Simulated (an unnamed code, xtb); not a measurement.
# C4H8F2: which of two isomers lies lower

We compare X, `CCC(C)(F)F`, a singlet, with Y, `C[C@H](F)[C@@H](C)F`, a singlet. Both are isolated molecules in the gas phase, relaxed with PBE-D3(BJ)/def2-SVP; each stands in its lowest conformer found.

Energies in hartree; the thermal terms are from GFN2-xTB frequencies at re-optimised GFN2-xTB minima (ideal gas, soft modes damped towards free rotors, one conformer each, 298.15 K, 1 atm) and include the zero-point energy:

```
                              X           Y
E, CCSD(T)/def2-SVP  −355.770290  −355.752267
    E, MP2/def2-SVP  −355.688879  −355.669795
  E, MP2/def2-TZVPP  −356.362511  −356.346084
  zero-point energy     0.113752     0.113875
       H(298 K) − E     0.121973     0.122101
       G(298 K) − E     0.082855     0.082738
```

Correct the CCSD(T) difference for the basis set by the MP2 change, then work out ΔE, ΔE₀, ΔH and ΔG for X → Y in kJ/mol (1 Eh = 2625.50 kJ/mol) and the equilibrium ratio [Y]/[X].

1. Differences Y − X: CCSD(T) +0.018023, MP2 in the small set +0.019084, MP2 in the large set +0.016427 Eh.
2. ΔE = +0.018023 + (+0.016427 − (+0.019084)) = +0.015366 Eh = +40.34 kJ/mol.
3. ΔE₀ = ΔE + ΔZPE = +0.015366 + (+0.000123) Eh = +40.67 kJ/mol.
4. ΔH = ΔE + (+0.000128) Eh = +40.68 kJ/mol.
5. ΔG = ΔE + (−0.000117) Eh = +40.04 kJ/mol, so ΔS = (ΔH − ΔG)/T = +2.2 J/(mol K).
6. kT = 0.9442 mEh, so K = [Y]/[X] = exp(−ΔG/kT) = exp(−16.15) ≈ 9.7 × 10^−8.

Structure X is favoured at this temperature. An error of 4 kJ/mol in ΔG would change K by a factor of 5. Mirror images and further conformers aren't counted.

As drawn, both hold the same kinds of bond in the same numbers.

Other levels gave ΔE = +18.5 (GFN2-xTB); +44.2 (HF/STO-3G, GFN2-xTB geometries); +49.8 (r2SCAN-D4/def2-SVP, GFN2-xTB geometries); +46.8 (PBE-D3(BJ)/def2-SVP); +42.1 (HF/def2-SVP); +50.1 (MP2/def2-SVP); +47.3 (CCSD(T)/def2-SVP) kJ/mol. The correlated steps freeze 6 core orbitals. Programs: unnamed code, xtb 6.7.1.

Wall time of the runs with 14 atoms in the input: unnamed code (10 runs), 0.27 to 25 s each. They ran on 2 threads of Intel Xeon at 2.7 GHz. Each time covers all that its run computed. The hosts were shared, and the unnamed code was a development build.
